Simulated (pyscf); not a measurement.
# Routes from HO–AsH₂ (SMILES O[AsH2]) + GaH₃ (SMILES [GaH3])

Candidate steps break at most two bonds and form at most two. Each was searched with GFN2-xTB (tblite) first. Optimised with ωB97X-D3(BJ)/def2-SVP in PySCF. Energies: ωB97M-D3(BJ)/def2-TZVP, eV, from the separated reactants, singlet surface; ΔG‡ with ideal gas, 1 atm, RRHO with modes under 100 cm⁻¹ raised to 100, one conformer, R ln 2 for chiral ones without a mode under 150 cm⁻¹.

```tsv
products	type	ΔE‡	ΔE	ΔG‡ 298 K	ΔG‡ 900 K	ν‡ (cm⁻¹)
AsH₃ + HO–GaH₂	four-centre exchange	0.21	-1.06	0.73	1.67	545i
H₂Ga–O–AsH₂ + H₂	four-centre exchange	0.39	-0.52	0.77	1.63	1328i
HO–AsH–GaH₂ + H₂	four-centre exchange	0.71	-0.35	1.17	1.99	269i
```

Row 1: On the reactant side the descent ends in an adduct with a Ga–O contact, 0.79 eV under the separated species and 0.83 eV under the saddle at ωB97X-D3(BJ)/def2-TZVP. Row 2: On the reactant side the descent ends in an adduct with a Ga–O contact, 0.79 eV under the separated species and 1.06 eV under the saddle at ωB97X-D3(BJ)/def2-TZVP. Row 3: On the reactant side the descent ends in an adduct with a Ga–O contact (not fully relaxed), 0.78 eV under the separated species and 1.40 eV under the saddle at ωB97X-D3(BJ)/def2-TZVP. The product HO–AsH–GaH₂ itself has a Ga–O contact, its OH bridging As and Ga. On the product side the descent ends in its complex with H₂ (not fully relaxed), 0.05 eV under the separated species and 1.23 eV under the saddle at ωB97X-D3(BJ)/def2-TZVP. 

Plain bond fissions and candidates not yet searched are not listed, and one of them may be faster. Each barrier is that of the saddle found; lower ones may exist. Elements up to Kr have no core potential and no relativistic terms here.
